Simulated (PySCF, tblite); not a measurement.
# C₃H₃−: open-shell or spin-flip excitations, part 2 of 2

tblite 0.8.0 and PySCF 2.14.0. Atoms count from 0. Earlier steps stand in the parts before.

### 6 Open-shell or spin-flip excitations: collinear spin-flip TDA HF/def2-SVPD

What the job is given:

```
{"job": {"kind": "uabs", "xc": "HF", "basis": "def2-SVPD", "nstates": 8, "spin_flip": true, "ref_mult": 3}, "charge": -1, "multiplicity": 1}
C     -0.423058    -0.613927     0.133317
C     -0.326356     0.681740     0.064488
C      0.939866    -0.037313     0.609015
H     -1.061767    -1.442001    -0.169486
H     -0.838445     1.558468    -0.328325
H      1.712882    -0.144976    -0.330584
```

With the program's defaults for keys left out, this is: collinear spin-flip TDA HF/def2-SVPD, vertical, gas phase, core orbitals frozen in the response.

What it wrote:

```text
final grid: 49744 points
cycle   1  E = -114.9341992216  dE =  5.449e-01  |g| = 2.359e-01  |ddm| = 2.654e+00
cycle   2  E = -114.9755152549  dE = -4.132e-02  |g| = 1.018e-01  |ddm| = 7.999e-01
cycle   3  E = -114.9826598700  dE = -7.145e-03  |g| = 5.132e-02  |ddm| = 3.213e-01
cycle   4  E = -114.9849182977  dE = -2.258e-03  |g| = 1.266e-02  |ddm| = 1.304e-01
cycle   5  E = -114.9852075485  dE = -2.893e-04  |g| = 7.384e-03  |ddm| = 9.351e-02
cycle   6  E = -114.9853059444  dE = -9.840e-05  |g| = 3.231e-03  |ddm| = 7.233e-02
cycle   7  E = -114.9853423714  dE = -3.643e-05  |g| = 1.745e-03  |ddm| = 5.099e-02
cycle   8  E = -114.9853544877  dE = -1.212e-05  |g| = 9.858e-04  |ddm| = 2.577e-02
cycle   9  E = -114.9853597935  dE = -5.306e-06  |g| = 5.641e-04  |ddm| = 1.678e-02
cycle  10  E = -114.9853618552  dE = -2.062e-06  |g| = 3.178e-04  |ddm| = 1.109e-02
cycle  11  E = -114.9853625758  dE = -7.206e-07  |g| = 1.330e-04  |ddm| = 8.202e-03
cycle  12  E = -114.9853626731  dE = -9.728e-08  |g| = 7.033e-05  |ddm| = 1.806e-03
cycle  13  E = -114.9853627001  dE = -2.699e-08  |g| = 2.942e-05  |ddm| = 1.452e-03
cycle  14  E = -114.9853627048  dE = -4.753e-09  |g| = 1.442e-05  |ddm| = 1.430e-03
cycle  15  E = -114.9853627059  dE = -1.057e-09  |g| = 7.892e-06  |ddm| = 7.532e-04
cycle  16  E = -114.9853627062  dE = -3.200e-10  |g| = 4.160e-06  |ddm| = 5.127e-04
converged SCF energy = -114.9853627062

<S^2> of the reference = 2.0315 (exact 2.0000)

Spin-flip excitations, energies against the reference
state   eV       nm        f      <S^2>   main configurations
  1  -0.6308        -   0.00000   0.122   Ha->L+2b 0.78, Ha->L+3b 0.10
  2   0.2619   1388.9   0.00022   2.085   Ha->L+4b 0.41, H-1a->L+2b 0.32
  3   1.1285    704.7   0.00737   1.037   Ha->Lb 0.95
  4   1.3004    642.0   0.00387   0.177   Ha->L+4b 0.35, H-1a->L+2b 0.27
  5   1.5815    560.4   0.00309   1.046   Ha->L+1b 0.93
  6   2.4857    397.8   0.02638   1.041   Ha->L+3b 0.73, Ha->L+2b 0.10
  7   3.8695    275.5   0.00250   1.039   H-2a->L+2b 0.70, H-2a->L+3b 0.12
  8   4.0550    264.6   0.02528   1.046   Ha->L+5b 0.81
```

It took 0.56 s on 1 thread of AMD EPYC 7B13, shared host; peak memory 0.36 GiB.

Warnings kept with the result: the highest occupied orbital has positive energy: the anion is not bound at this level.

The ⟨S²⟩ below is that of the reference state, of multiplicity 3.

Key values:

```csv
quantity,value
low spin less high spin,-0.893 eV
⟨S²⟩,2.031
```

### 7 Open-shell or spin-flip excitations: collinear spin-flip TDA B3LYP/def2-SVPD

What the job is given:

```
{"job": {"kind": "uabs", "xc": "B3LYP", "basis": "def2-SVPD", "nstates": 8, "spin_flip": true, "ref_mult": 3}, "charge": -1, "multiplicity": 1}
C     -0.423058    -0.613927     0.133317
C     -0.326356     0.681740     0.064488
C      0.939866    -0.037313     0.609015
H     -1.061767    -1.442001    -0.169486
H     -0.838445     1.558468    -0.328325
H      1.712882    -0.144976    -0.330584
```

With the program's defaults for keys left out, this is: collinear spin-flip TDA B3LYP/def2-SVPD, vertical, gas phase, core orbitals frozen in the response.

What it wrote:

```text
coarse grid: 5120 points
cycle   1  E = -115.6723256093  dE =  3.855e-01  |g| = 3.681e-01  |ddm| = 2.348e+00
cycle   2  E = -115.3945003811  dE =  2.778e-01  |g| = 7.330e-01  |ddm| = 9.380e+01
cycle   3  E = -115.7588005498  dE = -3.643e-01  |g| = 8.696e-02  |ddm| = 9.381e+01
cycle   4  E = -115.7603133639  dE = -1.513e-03  |g| = 7.536e-02  |ddm| = 2.973e-01
cycle   5  E = -115.7636552312  dE = -3.342e-03  |g| = 5.702e-03  |ddm| = 1.569e-01
cycle   6  E = -115.7636789915  dE = -2.376e-05  |g| = 1.663e-03  |ddm| = 8.254e-02
cycle   7  E = -115.7636831845  dE = -4.193e-06  |g| = 5.304e-04  |ddm| = 7.504e-02
final grid: 49744 points
cycle   8  E = -115.7891506086  dE = -1.591e-05  |g| = 1.638e-03  |ddm| = 1.078e-01
cycle   9  E = -115.7891498716  dE =  7.370e-07  |g| = 2.365e-03  |ddm| = 4.910e-02
cycle  10  E = -115.7891532801  dE = -3.409e-06  |g| = 3.630e-04  |ddm| = 2.429e-02
cycle  11  E = -115.7891535326  dE = -2.525e-07  |g| = 2.313e-04  |ddm| = 1.964e-02
cycle  12  E = -115.7891537863  dE = -2.536e-07  |g| = 1.095e-04  |ddm| = 2.927e-02
cycle  13  E = -115.7891539346  dE = -1.483e-07  |g| = 5.317e-05  |ddm| = 3.078e-02
cycle  14  E = -115.7891539769  dE = -4.239e-08  |g| = 2.647e-05  |ddm| = 1.643e-02
cycle  15  E = -115.7891539896  dE = -1.266e-08  |g| = 1.600e-05  |ddm| = 8.675e-03
cycle  16  E = -115.7891539941  dE = -4.546e-09  |g| = 9.670e-06  |ddm| = 4.498e-03
cycle  17  E = -115.7891539952  dE = -1.014e-09  |g| = 7.229e-06  |ddm| = 1.643e-03
cycle  18  E = -115.7891539962  dE = -1.019e-09  |g| = 2.619e-06  |ddm| = 2.982e-03
cycle  19  E = -115.7891539963  dE = -1.195e-10  |g| = 1.203e-06  |ddm| = 1.088e-03
converged SCF energy = -115.7891539963

<S^2> of the reference = 2.0071 (exact 2.0000)

Spin-flip excitations, energies against the reference
state   eV       nm        f      <S^2>   main configurations
  1  -1.5092        -   0.00000   0.020   Ha->Lb 0.99
  2   0.5903    590.5   0.00136   1.008   Ha->L+1b 1.00
  3   0.9137    511.7   0.00006   1.050   Ha->L+2b 0.96
  4   1.0515    484.2   0.00199   1.827   Ha->L+4b 0.72, H-1a->Lb 0.24
  5   1.3988    426.3   0.02846   1.008   Ha->L+3b 0.99
  6   1.4099    424.7   0.04677   0.165   H-1a->Lb 0.74, Ha->L+4b 0.25
  7   3.3323    256.1   0.03299   1.008   Ha->L+5b 0.95
  8   3.4987    247.6   0.09715   1.007   Ha->L+6b 0.94
```

Wall time 2.7 s (1 thread of AMD EPYC 7B13, shared host); peak memory 0.36 GiB.

Warnings kept with the result: the highest occupied orbital has positive energy: the anion is not bound at this level.

The ⟨S²⟩ below is that of the reference state, of multiplicity 3.

Key values:

```csv
quantity,value
low spin less high spin,-2.561 eV
⟨S²⟩,2.007
```

### 8 Open-shell or spin-flip excitations: collinear spin-flip TDA M06-2X/def2-SVPD

What the job is given:

```
{"job": {"kind": "uabs", "xc": "M06-2X", "basis": "def2-SVPD", "nstates": 8, "spin_flip": true, "ref_mult": 3}, "charge": -1, "multiplicity": 1}
C     -0.423058    -0.613927     0.133317
C     -0.326356     0.681740     0.064488
C      0.939866    -0.037313     0.609015
H     -1.061767    -1.442001    -0.169486
H     -0.838445     1.558468    -0.328325
H      1.712882    -0.144976    -0.330584
```

Method: collinear spin-flip TDA M06-2X/def2-SVPD, vertical, gas phase, core orbitals frozen in the response.

What it wrote:

```text
coarse grid: 22960 points
cycle   1  E = -115.6637773502  dE =  4.650e-01  |g| = 2.853e-01  |ddm| = 2.287e+00
cycle   2  E = -115.6589456524  dE =  4.832e-03  |g| = 3.314e-01  |ddm| = 1.450e+00
cycle   3  E = -115.7206718826  dE = -6.173e-02  |g| = 3.234e-02  |ddm| = 7.661e-01
cycle   4  E = -115.7209898885  dE = -3.180e-04  |g| = 2.763e-02  |ddm| = 9.346e-02
cycle   5  E = -115.7214554563  dE = -4.656e-04  |g| = 3.376e-03  |ddm| = 4.426e-02
cycle   6  E = -115.7214758930  dE = -2.044e-05  |g| = 1.493e-03  |ddm| = 1.810e-02
cycle   7  E = -115.7214822700  dE = -6.377e-06  |g| = 7.928e-04  |ddm| = 1.161e-02
final grid: 49744 points
cycle   8  E = -115.7211670526  dE = -3.145e-06  |g| = 8.149e-04  |ddm| = 1.545e-02
cycle   9  E = -115.7211676538  dE = -6.011e-07  |g| = 9.979e-04  |ddm| = 4.619e-03
cycle  10  E = -115.7211682681  dE = -6.143e-07  |g| = 2.596e-04  |ddm| = 1.831e-03
cycle  11  E = -115.7211685778  dE = -3.098e-07  |g| = 2.459e-04  |ddm| = 3.537e-03
cycle  12  E = -115.7211687257  dE = -1.478e-07  |g| = 7.100e-05  |ddm| = 2.883e-03
cycle  13  E = -115.7211687479  dE = -2.218e-08  |g| = 3.033e-05  |ddm| = 1.589e-03
cycle  14  E = -115.7211687493  dE = -1.485e-09  |g| = 5.373e-06  |ddm| = 4.846e-04
cycle  15  E = -115.7211687494  dE = -1.042e-10  |g| = 2.149e-06  |ddm| = 2.189e-04
converged SCF energy = -115.7211687494

<S^2> of the reference = 2.0072 (exact 2.0000)

Spin-flip excitations, energies against the reference
state   eV       nm        f      <S^2>   main configurations
  1  -2.1801        -   0.00000   0.031   Ha->Lb 0.96
  2  -0.5367    754.4   0.00006   2.015   Ha->L+4b 0.49, H-1a->Lb 0.43
  3  -0.1562    612.6   0.00213   1.010   Ha->L+1b 0.97
  4   0.1844    524.4   0.01788   0.117   H-1a->Lb 0.46, Ha->L+4b 0.38
  5   0.2239    515.8   0.00080   0.963   Ha->L+2b 0.91
  6   1.0548    383.3   0.02810   1.009   Ha->L+3b 0.95
  7   2.7857    249.7   0.00505   1.005   H-2a->Lb 0.82, Ha->L+5b 0.10
  8   2.8192    248.0   0.07296   1.010   Ha->L+5b 0.84, H-2a->Lb 0.09
```

It took 4.5 s on 1 thread of AMD EPYC 7B13, shared host; peak memory 0.36 GiB.

Warnings kept with the result: the highest occupied orbital has positive energy: the anion is not bound at this level.

The ⟨S²⟩ below is that of the reference state, of multiplicity 3.

Key values:

```csv
quantity,value
low spin less high spin,-1.643 eV
⟨S²⟩,2.007
```

### 9 Open-shell or spin-flip excitations: collinear spin-flip TDA CAM-B3LYP/def2-SVPD

What the job is given:

```
{"job": {"kind": "uabs", "xc": "CAM-B3LYP", "basis": "def2-SVPD", "nstates": 8, "spin_flip": true, "ref_mult": 3}, "charge": -1, "multiplicity": 1}
C     -0.423058    -0.613927     0.133317
C     -0.326356     0.681740     0.064488
C      0.939866    -0.037313     0.609015
H     -1.061767    -1.442001    -0.169486
H     -0.838445     1.558468    -0.328325
H      1.712882    -0.144976    -0.330584
```

Method: collinear spin-flip TDA CAM-B3LYP/def2-SVPD, vertical, gas phase, core orbitals frozen in the response.

What it wrote:

```text
coarse grid: 5120 points
cycle   1  E = -115.6218680860  dE =  4.059e-01  |g| = 3.053e-01  |ddm| = 2.273e+00
cycle   2  E = -115.6166924525  dE =  5.176e-03  |g| = 3.517e-01  |ddm| = 1.539e+00
cycle   3  E = -115.6862007874  dE = -6.951e-02  |g| = 3.240e-02  |ddm| = 8.023e-01
cycle   4  E = -115.6865131717  dE = -3.124e-04  |g| = 2.798e-02  |ddm| = 8.200e-02
cycle   5  E = -115.6869826318  dE = -4.695e-04  |g| = 3.632e-03  |ddm| = 3.852e-02
cycle   6  E = -115.6870006716  dE = -1.804e-05  |g| = 1.279e-03  |ddm| = 9.890e-03
cycle   7  E = -115.6870044368  dE = -3.765e-06  |g| = 5.261e-04  |ddm| = 6.790e-03
final grid: 49744 points
cycle   8  E = -115.7131048783  dE = -1.191e-05  |g| = 1.155e-03  |ddm| = 2.660e-02
cycle   9  E = -115.7131049331  dE = -5.483e-08  |g| = 1.396e-03  |ddm| = 9.217e-03
cycle  10  E = -115.7131059743  dE = -1.041e-06  |g| = 1.706e-04  |ddm| = 4.337e-03
cycle  11  E = -115.7131060591  dE = -8.479e-08  |g| = 1.533e-04  |ddm| = 6.161e-03
cycle  12  E = -115.7131061049  dE = -4.577e-08  |g| = 6.073e-05  |ddm| = 4.129e-03
cycle  13  E = -115.7131061417  dE = -3.677e-08  |g| = 2.783e-05  |ddm| = 7.128e-03
cycle  14  E = -115.7131061503  dE = -8.667e-09  |g| = 1.364e-05  |ddm| = 3.816e-03
cycle  15  E = -115.7131061530  dE = -2.632e-09  |g| = 8.216e-06  |ddm| = 2.043e-03
cycle  16  E = -115.7131061539  dE = -9.663e-10  |g| = 4.798e-06  |ddm| = 1.233e-03
converged SCF energy = -115.7131061539

<S^2> of the reference = 2.0084 (exact 2.0000)

Spin-flip excitations, energies against the reference
state   eV       nm        f      <S^2>   main configurations
  1  -1.3698        -   0.00000   0.025   Ha->Lb 0.98
  2   0.6776    605.6   0.00203   1.011   Ha->L+1b 0.98
  3   0.9524    533.9   0.00140   1.871   Ha->L+4b 0.71, H-1a->Lb 0.24
  4   1.0874    504.6   0.00001   1.017   Ha->L+2b 0.97
  5   1.4401    441.3   0.03781   0.173   H-1a->Lb 0.72, Ha->L+4b 0.24
  6   1.6932    404.8   0.02376   1.011   Ha->L+3b 0.96
  7   3.5037    254.4   0.02875   1.013   Ha->L+5b 0.90
  8   3.6165    248.6   0.00026   1.012   H-2a->Lb 0.90
```

Run time: 2.9 s. Hardware: 1 thread of AMD EPYC 7B13, shared host; peak memory 0.37 GiB.

Warnings kept with the result: the highest occupied orbital has positive energy: the anion is not bound at this level.

The ⟨S²⟩ below is that of the reference state, of multiplicity 3.

Key values:

```csv
quantity,value
low spin less high spin,-2.322 eV
⟨S²⟩,2.008
```

### 10 What came out

What follows sums up all 2 parts.

| quantity | value |
| --- | --- |
| strongest single infrared mode (GFN2-xTB) | 1657 cm⁻¹, 1528 km/mol |
| zero-point energy (GFN2-xTB) | 23.2 kcal/mol |
| low spin less high spin (step 4, collinear spin-flip TDA BHandHLYP/def2-SVPD) | -1.921 eV |
| low spin less high spin (step 5, collinear spin-flip TDA PBE50/def2-SVPD) | -1.914 eV |
| low spin less high spin (step 6, collinear spin-flip TDA HF/def2-SVPD) | -0.893 eV |
| low spin less high spin (step 7, collinear spin-flip TDA B3LYP/def2-SVPD) | -2.561 eV |
| low spin less high spin (step 8, collinear spin-flip TDA M06-2X/def2-SVPD) | -1.643 eV |
| low spin less high spin (step 9, collinear spin-flip TDA CAM-B3LYP/def2-SVPD) | -2.322 eV |

What this shows: No mode is imaginary among the 12: a minimum at this level. The strongest single mode, at 1657 cm⁻¹, moves mainly H5. Unscaled tight-binding wavenumbers are off by several per cent, some by more. Its intensities can rank the bands wrongly. For an anion in the gas phase, states above the energy of detachment are held by the basis alone, so excitations and responses hang on it.
